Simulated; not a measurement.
in.yaml

```yaml
crystal:
  periodic: [false, false, false]
  atoms:
    - {symbol: Si, position_ang: [0.000000, 0.000000, 0.000000]}
    - {symbol: O, position_ang: [0.000000, 0.000000, -1.506000]}
    - {symbol: O, position_ang: [0.000000, 0.000000, 1.506000]}
basis:
  gaussian: {orbitals: cc-pVDZ}
magnetization: {spin_polarized: false, initial_magnetization: 10}
correlation: {method: sc_nevpt2, electrons: outside_noble_gas, active_space: {window: {electrons: 14, orbitals: 8}}}
output: {forces: true}
```

```sh
$ dft run in.yaml --threads 1 --pin off --events-out ev --progress --plain --max-ram 2393MiB
```

Q: What does the program do with this input?

A: Stopped by an error. The input was made wrong on purpose (far too many unpaired electrons), so the run isn't a sound calculation of what was asked.
```
443 factors; integrals over basis functions are off by at most 3.9e-4 eV
mean field evaluation 1: about -11884.4320 eV, gradient 3.9e1 eV
mean field evaluation 2: about -11885.5718 eV, gradient 3.9e1 eV
mean field evaluation 4: about -11891.5850 eV, gradient 1.4e0 eV
mean field evaluation 8: about -11891.6702 eV, gradient 4.0e-2 eV
mean field evaluation 16: about -11891.6703 eV, gradient 3.8e-4 eV
mean field evaluation 32: about -11893.0785 eV, gradient 9.8e-7 eV
mean field evaluation 64: about -11883.1117 eV, gradient 4.4e1 eV
mean field evaluation 96: about -11891.2753 eV, gradient 3.5e-1 eV
a density is far from that of the atoms, so the factors are made again for it
493 factors; integrals over basis functions are off by at most 3.0e-4 eV
mean field evaluation 128: about -11891.5854 eV, gradient 1.4e0 eV
mean field evaluation 160: about -11891.6596 eV, gradient 1.1e0 eV
mean field evaluation 192: about -11893.0681 eV, gradient 4.8e-1 eV
mean field evaluation 224: about -11893.2201 eV, gradient 1.2e-1 eV
mean field -11893.07885370 eV, -437.0625864550 hartree, gradient 2.9e-6 eV, S^2 30.000000; 11 other end points of the search recorded, 0 dependent functions left out
reference -11891.67071012 eV, -437.0108381331 hartree; 20, 10 occupied and 26, 36 virtual orbitals, 493 factors
Error: 14 electrons in 8 orbitals form no window around the highest filled level of the reference
```

The run behind this (3 atoms in its input) lasted 2.4 s of wall time on one thread of Arm Neoverse V2. The host was shared with other jobs. The program was a development build.
